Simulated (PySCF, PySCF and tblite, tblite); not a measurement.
# C₄H₈N₂: a scan of pyramidal angle, part 2 of 4

PySCF and tblite. Atoms count from 0. The steps go on from the part before.

## (8) Shieldings, coordinate held at -27.9: CAM-B3LYP/pcSseg-1

Job settings and geometry (Å):

```
{"job": {"kind": "nmr", "xc": "CAM-B3LYP", "basis": "pcSseg-1", "every": 1, "grid": 0, "pop": false}, "charge": 0, "multiplicity": 1}
C      2.258542    -0.025227    -0.185550
N      1.052630     0.625712    -0.607907
C     -0.060882     0.279234    -0.165486
C     -0.632975    -0.746820     0.800229
N     -1.949983    -0.331919     0.348015
C     -1.450107     0.781727    -0.441195
H      2.102425    -0.827638     0.544628
H      2.747319    -0.429801    -1.072330
H      2.915392     0.733983     0.240690
H     -0.387279    -0.536687     1.850448
H     -0.414556    -1.797075     0.585378
H     -2.752710    -0.271035     0.952191
H     -1.770281     0.755639    -1.485851
H     -1.629488     1.788256    -0.041347
```

Log:

```text
final grid: 11432 points
cycle   1  E = -266.4146336941  dE =  1.049e+00  |g| = 4.165e-01  |ddm| = 3.300e+00
cycle   2  E = -266.4053715156  dE =  9.262e-03  |g| = 5.098e-01  |ddm| = 8.121e-01
cycle   3  E = -266.4564628998  dE = -5.109e-02  |g| = 6.900e-02  |ddm| = 4.175e-01
cycle   4  E = -266.4572739356  dE = -8.110e-04  |g| = 3.788e-02  |ddm| = 6.878e-02
cycle   5  E = -266.4575681241  dE = -2.942e-04  |g| = 7.602e-03  |ddm| = 3.523e-02
cycle   6  E = -266.4575819178  dE = -1.379e-05  |g| = 2.319e-03  |ddm| = 9.258e-03
cycle   7  E = -266.4575832961  dE = -1.378e-06  |g| = 6.856e-04  |ddm| = 3.253e-03
cycle   8  E = -266.4575834817  dE = -1.855e-07  |g| = 1.760e-04  |ddm| = 1.600e-03
cycle   9  E = -266.4575834920  dE = -1.034e-08  |g| = 4.903e-05  |ddm| = 3.947e-04
cycle  10  E = -266.4575834928  dE = -7.764e-10  |g| = 1.558e-05  |ddm| = 8.580e-05
converged SCF energy = -266.4575834928

GIAO shielding tensors (ppm)
atom      isotropic    diamagn.    paramagn.     s11        s22        s33       span
  0 C      142.578     246.545    -103.967    121.396    130.785    175.553     54.157
  1 N      -90.400     328.728    -419.128   -436.579    -95.532    260.911    697.490
  2 C       12.202     251.919    -239.716    -88.765     19.703    105.669    194.434
  3 C      124.930     249.999    -125.069     98.288    122.560    153.942     55.655
  4 N      255.272     322.553     -67.280    201.427    278.710    285.680     84.253
  5 C      119.483     247.648    -128.165     86.152    120.228    152.068     65.916
  6 H       28.772      30.857      -2.085     25.466     28.829     32.020      6.554
  7 H       28.131      28.715      -0.584     25.247     26.472     32.673      7.426
  8 H       28.137      28.633      -0.496     25.281     26.605     32.524      7.243
  9 H       27.249      30.725      -3.477     23.548     26.976     31.222      7.674
 10 H       27.188      30.365      -3.176     22.816     26.810     31.940      9.124
 11 H       31.448      31.787      -0.340     23.912     29.986     40.445     16.533
 12 H       27.315      29.130      -1.815     23.480     26.182     32.282      8.802
 13 H       27.230      29.692      -2.462     24.091     26.326     31.272      7.180
```

It took 8 s on 1 thread of Arm Neoverse V2, shared host; peak memory 0.71 GiB.

This run: HOMO -7.66 eV, LUMO 1.34 eV; dipole 1.90 D.

The input is unsound on purpose (integration grid far too coarse), so these values are not to be used.

## (9) Shieldings, coordinate held at 27.9: CAM-B3LYP/pcSseg-1

Job settings and geometry (Å):

```
{"job": {"kind": "nmr", "xc": "CAM-B3LYP", "basis": "pcSseg-1", "every": 1, "grid": 0, "pop": false}, "charge": 0, "multiplicity": 1}
C      2.259317    -0.021750    -0.175865
N      1.056082     0.640700    -0.587986
C     -0.056824     0.304231    -0.136469
C     -0.626858    -0.705565     0.846682
N     -1.904838    -0.033273     0.685063
C     -1.444181     0.819085    -0.398673
H      2.102641    -0.820339     0.558126
H      2.732221    -0.435853    -1.067102
H      2.931801     0.729021     0.240089
H     -0.243653    -0.663443     1.870250
H     -0.570011    -1.741208     0.484020
H     -2.790248    -0.512391     0.679662
H     -1.807584     0.572163    -1.405086
H     -1.604096     1.884744    -0.216911
```

Log:

```text
final grid: 11432 points
cycle   1  E = -266.4145257390  dE =  1.049e+00  |g| = 4.165e-01  |ddm| = 3.300e+00
cycle   2  E = -266.4053133728  dE =  9.212e-03  |g| = 5.096e-01  |ddm| = 8.119e-01
cycle   3  E = -266.4563706128  dE = -5.106e-02  |g| = 6.899e-02  |ddm| = 4.171e-01
cycle   4  E = -266.4571810724  dE = -8.105e-04  |g| = 3.789e-02  |ddm| = 6.878e-02
cycle   5  E = -266.4574752768  dE = -2.942e-04  |g| = 7.610e-03  |ddm| = 3.522e-02
cycle   6  E = -266.4574890869  dE = -1.381e-05  |g| = 2.320e-03  |ddm| = 9.253e-03
cycle   7  E = -266.4574904663  dE = -1.379e-06  |g| = 6.852e-04  |ddm| = 3.251e-03
cycle   8  E = -266.4574906516  dE = -1.853e-07  |g| = 1.762e-04  |ddm| = 1.597e-03
cycle   9  E = -266.4574906619  dE = -1.036e-08  |g| = 4.902e-05  |ddm| = 3.950e-04
cycle  10  E = -266.4574906627  dE = -7.758e-10  |g| = 1.561e-05  |ddm| = 8.583e-05
converged SCF energy = -266.4574906627

GIAO shielding tensors (ppm)
atom      isotropic    diamagn.    paramagn.     s11        s22        s33       span
  0 C      142.629     246.531    -103.902    121.442    130.802    175.642     54.200
  1 N      -90.213     328.708    -418.921   -436.394    -95.293    261.047    697.441
  2 C       12.172     251.912    -239.741    -88.842     19.632    105.725    194.567
  3 C      124.782     249.949    -125.167     98.074    122.482    153.790     55.715
  4 N      255.075     322.718     -67.643    201.271    278.775    285.181     83.910
  5 C      119.555     247.889    -128.333     86.168    120.410    152.088     65.920
  6 H       28.780      30.871      -2.091     25.473     28.837     32.030      6.557
  7 H       28.162      28.811      -0.648     25.302     26.618     32.567      7.265
  8 H       28.115      28.544      -0.429     25.238     26.459     32.649      7.412
  9 H       27.209      30.234      -3.025     22.844     26.822     31.959      9.115
 10 H       27.257      30.894      -3.637     23.552     26.996     31.223      7.671
 11 H       31.446      31.877      -0.431     23.913     29.981     40.445     16.533
 12 H       27.219      29.837      -2.617     24.072     26.320     31.267      7.196
 13 H       27.307      29.043      -1.736     23.479     26.169     32.273      8.793
```

It took 7.9 s on 1 thread of Arm Neoverse V2, shared host; peak memory 0.71 GiB.

Key values: HOMO -7.66 eV, LUMO 1.34 eV; dipole 1.91 D.

The input is unsound on purpose (integration grid far too coarse), so these values are not to be used.

## (10) Shieldings, coordinate held at -38: CAM-B3LYP/pcSseg-1

Job settings and geometry (Å):

```
{"job": {"kind": "nmr", "xc": "CAM-B3LYP", "basis": "pcSseg-1", "every": 1, "grid": 0, "pop": false}, "charge": 0, "multiplicity": 1}
C      2.255912    -0.016673    -0.173233
N      1.050962     0.639836    -0.589384
C     -0.064220     0.280246    -0.160140
C     -0.642603    -0.764290     0.775791
N     -1.984445    -0.374691     0.314750
C     -1.453506     0.763732    -0.451901
H      2.098317    -0.820789     0.554880
H      2.737519    -0.421579    -1.063928
H      2.921117     0.736260     0.250837
H     -0.425264    -0.573949     1.832850
H     -0.410275    -1.806941     0.544466
H     -2.643463    -0.137765     1.046547
H     -1.750959     0.738980    -1.502422
H     -1.666615     1.758301    -0.047530
```

Log:

```text
final grid: 11432 points
cycle   1  E = -266.4157062047  dE =  1.015e+00  |g| = 4.197e-01  |ddm| = 3.294e+00
cycle   2  E = -266.4062418671  dE =  9.464e-03  |g| = 5.140e-01  |ddm| = 8.276e-01
cycle   3  E = -266.4583175478  dE = -5.208e-02  |g| = 7.156e-02  |ddm| = 4.257e-01
cycle   4  E = -266.4592356101  dE = -9.181e-04  |g| = 3.606e-02  |ddm| = 7.056e-02
cycle   5  E = -266.4595015106  dE = -2.659e-04  |g| = 8.302e-03  |ddm| = 3.450e-02
cycle   6  E = -266.4595177884  dE = -1.628e-05  |g| = 2.434e-03  |ddm| = 9.797e-03
cycle   7  E = -266.4595192897  dE = -1.501e-06  |g| = 7.109e-04  |ddm| = 3.366e-03
cycle   8  E = -266.4595194894  dE = -1.997e-07  |g| = 1.880e-04  |ddm| = 1.647e-03
cycle   9  E = -266.4595195010  dE = -1.159e-08  |g| = 5.002e-05  |ddm| = 4.125e-04
cycle  10  E = -266.4595195018  dE = -8.114e-10  |g| = 1.710e-05  |ddm| = 8.980e-05
converged SCF energy = -266.4595195018

GIAO shielding tensors (ppm)
atom      isotropic    diamagn.    paramagn.     s11        s22        s33       span
  0 C      142.733     246.661    -103.928    121.170    131.614    175.414     54.244
  1 N      -93.224     328.869    -422.093   -442.453    -97.431    260.212    702.664
  2 C       11.608     252.156    -240.548    -88.654     16.915    106.563    195.217
  3 C      124.789     250.755    -125.967     94.808    124.448    155.110     60.302
  4 N      247.771     321.575     -73.804    206.516    266.952    269.844     63.327
  5 C      119.438     248.246    -128.808     83.179    121.929    153.206     70.027
  6 H       28.757      30.967      -2.209     25.417     28.850     32.006      6.589
  7 H       28.154      28.806      -0.653     25.266     26.470     32.725      7.459
  8 H       28.125      28.703      -0.578     25.294     26.617     32.463      7.169
  9 H       27.346      31.155      -3.808     23.738     27.132     31.170      7.432
 10 H       27.278      30.477      -3.199     22.867     27.129     31.838      8.971
 11 H       31.176      31.584      -0.409     24.244     29.774     39.509     15.264
 12 H       27.382      29.172      -1.790     23.566     26.402     32.178      8.612
 13 H       27.314      30.063      -2.750     24.257     26.448     31.235      6.978
```

Run time: 8 s. Hardware: 1 thread of Arm Neoverse V2, shared host; peak memory 0.71 GiB.

This run: HOMO -7.98 eV, LUMO 1.22 eV; dipole 1.97 D.

The input is unsound on purpose (integration grid far too coarse), so these values are not to be used.

## (11) Shieldings, coordinate held at -14.3: CAM-B3LYP/pcSseg-1

Job settings and geometry (Å):

```
{"job": {"kind": "nmr", "xc": "CAM-B3LYP", "basis": "pcSseg-1", "every": 1, "grid": 0, "pop": false}, "charge": 0, "multiplicity": 1}
C      2.257046    -0.026460    -0.184882
N      1.051006     0.621497    -0.611798
C     -0.061875     0.278698    -0.165700
C     -0.627741    -0.739469     0.814178
N     -1.929619    -0.259430     0.426012
C     -1.449349     0.794584    -0.432645
H      2.101576    -0.825107     0.549210
H      2.749170    -0.433081    -1.068620
H      2.911338     0.734996     0.240691
H     -0.331841    -0.558800     1.858883
H     -0.442282    -1.792816     0.570975
H     -2.810896    -0.357350     0.887645
H     -1.789425     0.726955    -1.471855
H     -1.605013     1.824258    -0.079431
```

Log:

```text
final grid: 11432 points
cycle   1  E = -266.4118077966  dE =  1.076e+00  |g| = 4.126e-01  |ddm| = 3.305e+00
cycle   2  E = -266.4021193771  dE =  9.688e-03  |g| = 5.080e-01  |ddm| = 7.930e-01
cycle   3  E = -266.4527741595  dE = -5.065e-02  |g| = 6.526e-02  |ddm| = 4.093e-01
cycle   4  E = -266.4534536868  dE = -6.795e-04  |g| = 3.956e-02  |ddm| = 6.591e-02
cycle   5  E = -266.4537746845  dE = -3.210e-04  |g| = 6.698e-03  |ddm| = 3.543e-02
cycle   6  E = -266.4537854682  dE = -1.078e-05  |g| = 2.235e-03  |ddm| = 8.433e-03
cycle   7  E = -266.4537867407  dE = -1.273e-06  |g| = 6.464e-04  |ddm| = 3.098e-03
cycle   8  E = -266.4537869032  dE = -1.625e-07  |g| = 1.596e-04  |ddm| = 1.513e-03
cycle   9  E = -266.4537869114  dE = -8.203e-09  |g| = 4.869e-05  |ddm| = 3.467e-04
cycle  10  E = -266.4537869121  dE = -7.173e-10  |g| = 1.314e-05  |ddm| = 7.347e-05
converged SCF energy = -266.4537869121

GIAO shielding tensors (ppm)
atom      isotropic    diamagn.    paramagn.     s11        s22        s33       span
  0 C      142.625     246.436    -103.811    121.580    130.527    175.768     54.189
  1 N      -87.878     328.642    -416.519   -431.703    -93.369    261.439    693.141
  2 C       12.618     251.715    -239.098    -88.554     21.005    105.402    193.955
  3 C      124.654     249.341    -124.687    100.806    120.284    152.872     52.066
  4 N      264.716     323.917     -59.201    199.351    286.717    308.080    108.728
  5 C      119.205     247.025    -127.821     88.214    118.109    151.291     63.076
  6 H       28.792      30.775      -1.982     25.494     28.822     32.061      6.567
  7 H       28.135      28.668      -0.533     25.258     26.505     32.641      7.383
  8 H       28.150      28.578      -0.427     25.279     26.581     32.590      7.311
  9 H       27.100      30.348      -3.248     23.175     26.759     31.367      8.192
 10 H       27.073      30.266      -3.193     22.780     26.619     31.821      9.041
 11 H       31.533      32.205      -0.673     23.612     29.962     41.025     17.413
 12 H       27.175      29.091      -1.916     23.377     26.057     32.092      8.715
 13 H       27.133      29.309      -2.176     23.755     26.160     31.484      7.729
```

It took 8.1 s on 1 thread of Arm Neoverse V2, shared host; peak memory 0.71 GiB.

Key values: HOMO -7.42 eV, LUMO 1.44 eV; dipole 1.80 D.

The input is unsound on purpose (integration grid far too coarse), so these values are not to be used.

## (12) Shieldings, coordinate held at 14.3: CAM-B3LYP/pcSseg-1

Job settings and geometry (Å):

```
{"job": {"kind": "nmr", "xc": "CAM-B3LYP", "basis": "pcSseg-1", "every": 1, "grid": 0, "pop": false}, "charge": 0, "multiplicity": 1}
C      2.259615    -0.020629    -0.176580
N      1.055547     0.640034    -0.589646
C     -0.057548     0.300625    -0.141097
C     -0.625612    -0.720630     0.834692
N     -1.905297    -0.100730     0.602126
C     -1.445625     0.811935    -0.415068
H      2.103221    -0.820061     0.556418
H      2.734480    -0.432166    -1.067773
H      2.930560     0.730814     0.240461
H     -0.270292    -0.648352     1.869815
H     -0.518544    -1.761936     0.493518
H     -2.825587    -0.446892     0.783154
H     -1.787164     0.612817    -1.441430
H     -1.614527     1.870915    -0.190520
```

Log:

```text
final grid: 11432 points
cycle   1  E = -266.4115222361  dE =  1.075e+00  |g| = 4.129e-01  |ddm| = 3.305e+00
cycle   2  E = -266.4018112336  dE =  9.711e-03  |g| = 5.084e-01  |ddm| = 7.932e-01
cycle   3  E = -266.4525326714  dE = -5.072e-02  |g| = 6.531e-02  |ddm| = 4.093e-01
cycle   4  E = -266.4532127659  dE = -6.801e-04  |g| = 3.960e-02  |ddm| = 6.595e-02
cycle   5  E = -266.4535344948  dE = -3.217e-04  |g| = 6.703e-03  |ddm| = 3.547e-02
cycle   6  E = -266.4535453061  dE = -1.081e-05  |g| = 2.236e-03  |ddm| = 8.452e-03
cycle   7  E = -266.4535465807  dE = -1.275e-06  |g| = 6.469e-04  |ddm| = 3.101e-03
cycle   8  E = -266.4535467436  dE = -1.630e-07  |g| = 1.598e-04  |ddm| = 1.514e-03
cycle   9  E = -266.4535467519  dE = -8.243e-09  |g| = 4.877e-05  |ddm| = 3.477e-04
cycle  10  E = -266.4535467526  dE = -7.213e-10  |g| = 1.317e-05  |ddm| = 7.371e-05
converged SCF energy = -266.4535467526

GIAO shielding tensors (ppm)
atom      isotropic    diamagn.    paramagn.     s11        s22        s33       span
  0 C      142.612     246.431    -103.819    121.520    130.504    175.812     54.292
  1 N      -87.971     328.628    -416.599   -431.885    -93.489    261.460    693.345
  2 C       12.609     251.717    -239.108    -88.562     21.091    105.297    193.859
  3 C      124.505     249.277    -124.772    100.616    120.202    152.695     52.079
  4 N      264.496     323.917     -59.421    199.159    286.700    307.629    108.470
  5 C      119.239     247.177    -127.938     88.187    118.198    151.332     63.145
  6 H       28.790      30.773      -1.983     25.493     28.816     32.062      6.569
  7 H       28.161      28.738      -0.578     25.289     26.589     32.604      7.315
  8 H       28.119      28.505      -0.385     25.249     26.490     32.619      7.371
  9 H       27.075      30.115      -3.040     22.789     26.614     31.822      9.033
 10 H       27.104      30.496      -3.391     23.177     26.766     31.371      8.194
 11 H       31.539      32.242      -0.704     23.616     29.979     41.021     17.405
 12 H       27.120      29.427      -2.308     23.730     26.153     31.476      7.746
 13 H       27.171      29.001      -1.830     23.388     26.045     32.079      8.691
```

Run time: 8 s. Hardware: 1 thread of Arm Neoverse V2, shared host; peak memory 0.71 GiB.

In short: HOMO -7.41 eV, LUMO 1.44 eV; dipole 1.81 D.

The input is unsound on purpose (integration grid far too coarse), so these values are not to be used.

[end of part 2 of 4]
